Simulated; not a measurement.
## Molecular dynamics of AlFH₂O

input.yaml

```yaml
crystal:
  periodic: [false, false, false]
  atoms:
    - { symbol: Al, position_ang: [-0.049543, -0.028209, -0.010534] }
    - { symbol: O, position_ang: [-0.020639, -0.120663, 1.695296] }
    - { symbol: H, position_ang: [-0.815567, -0.170282, 2.247578] }
    - { symbol: F, position_ang: [1.44635, 0.049873, -0.755673] }
    - { symbol: H, position_ang: [-1.3576, -0.01212, -0.904568] }
basis:
  gaussian: { orbitals: def2-SVP }
hamiltonian:
  xc: pbe
  dispersion: d4
md:
  timestep: 4.0
  n_steps: 40
  ensemble: nvt_nose_hoover
  temperature: 300.0
  initial_velocities: maxwell_boltzmann
  seed: 109546
  nose_hoover: { tau: 50.0, chain_length: 5 }
```

Command:

```bash
$ dft run input.yaml --threads 1 --pin off --max-ram 2048MiB --backend cpu --events-out ev --progress --plain --runs-dir out
```

It starts from a relaxed structure.

Output, in part (step lines, the closing report, with atoms numbered from 0):

```
md step     0: t =     0.00 fs  T =   300.0 K  F+E_penalty+E_count = -11382.09527463 eV  E_kin = 0.116334 eV  conserved = -11381.97894063 eV  (24 SCF iters)
[... lines left out ...]
Total energy: -11374.93694346 eV, -418.0212224628 hartree
Atom 0 at     0.212750    -0.002147     0.027570 Å, force     0.291203     0.024220    -0.749978 eV/Å
Atom 1 at     0.170050     0.041943     1.713879 Å, force     0.131515     0.009390     0.441790 eV/Å
Atom 2 at   -10.477852    -3.156070     7.857735 Å, force     0.000475     0.000157    -0.000155 eV/Å
Atom 3 at     1.424561     0.038132    -1.149811 Å, force    -0.309162    -0.017761     0.410614 eV/Å
Atom 4 at    -1.332161    -0.083545    -0.401061 Å, force    -0.114031    -0.016005    -0.102272 eV/Å
Dipole moment:    -0.816403    -0.232546     0.267124 e Å
```

The steps, from the saved trajectory:

| time (fs) | T (K) | potential energy less start (eV) | conserved less start (meV/atom) |
| --- | --- | --- | --- |
| 0.0 | 300 | 0.000 | 0.00 |
| 4.0 | 251 | 0.073 | 10.86 |
| 8.0 | 9366 | 1.191 | 978.09 |
| 12.0 | 27872 | 6.911 | 4591.90 |
| 16.0 | 10970 | 7.317 | 4558.07 |
| 20.0 | 6476 | 7.286 | 4554.61 |
| 24.0 | 4255 | 7.260 | 4553.31 |
| 28.0 | 2918 | 7.290 | 4554.32 |
| 32.0 | 2084 | 7.309 | 4554.05 |
| 36.0 | 1576 | 7.306 | 4554.33 |
| 40.0 | 1281 | 7.274 | 4553.52 |
| 44.0 | 1058 | 7.253 | 4553.50 |
| 48.0 | 862 | 7.248 | 4553.33 |
| 52.0 | 708 | 7.250 | 4553.88 |
| 56.0 | 641 | 7.227 | 4553.45 |
| 60.0 | 605 | 7.199 | 4553.26 |
| 64.0 | 551 | 7.184 | 4553.10 |
| 68.0 | 479 | 7.184 | 4553.41 |
| 72.0 | 430 | 7.179 | 4553.30 |
| 76.0 | 402 | 7.169 | 4553.34 |
| 80.0 | 387 | 7.155 | 4553.12 |
| 84.0 | 363 | 7.148 | 4553.20 |
| 88.0 | 337 | 7.143 | 4553.14 |
| 92.0 | 314 | 7.140 | 4553.23 |
| 96.0 | 292 | 7.136 | 4553.00 |
| 100.0 | 254 | 7.142 | 4553.13 |
| 104.0 | 215 | 7.150 | 4553.20 |
| 108.0 | 197 | 7.152 | 4553.26 |
| 112.0 | 196 | 7.145 | 4552.96 |
| 116.0 | 177 | 7.148 | 4553.01 |
| 120.0 | 142 | 7.159 | 4553.10 |
| 124.0 | 112 | 7.169 | 4553.24 |
| 128.0 | 107 | 7.169 | 4553.14 |
| 132.0 | 111 | 7.166 | 4553.02 |
| 136.0 | 104 | 7.168 | 4553.04 |
| 140.0 | 92 | 7.172 | 4553.15 |
| 144.0 | 93 | 7.172 | 4553.20 |
| 148.0 | 111 | 7.164 | 4553.00 |
| 152.0 | 121 | 7.162 | 4553.07 |
| 156.0 | 126 | 7.161 | 4553.11 |
| 160.0 | 137 | 7.158 | 4553.16 |

The run went to its last step. The conserved energy changed by up to 4600 meV per atom, so the integration failed: the time step of 4 fs is too long for the fastest motions that this run met, and the later frames carry no physical meaning.

Parted: O2–H3 0.97 → 12.70 Å. It ends as AlFHO + H. Pairs count as bonded within 1.25 times the sum of covalent radii (0.12 Å more for H–H).

Last frame:

```xyz
5
Properties=species:S:1:pos:R:3
Al 0.213 -0.002 0.028
O 0.170 0.042 1.714
H -10.478 -3.156 7.858
F 1.425 0.038 -1.150
H -1.332 -0.084 -0.401
```

The run took 43 s on 1 thread of Arm Neoverse V1, on a shared host, peak memory 0.098 GiB.
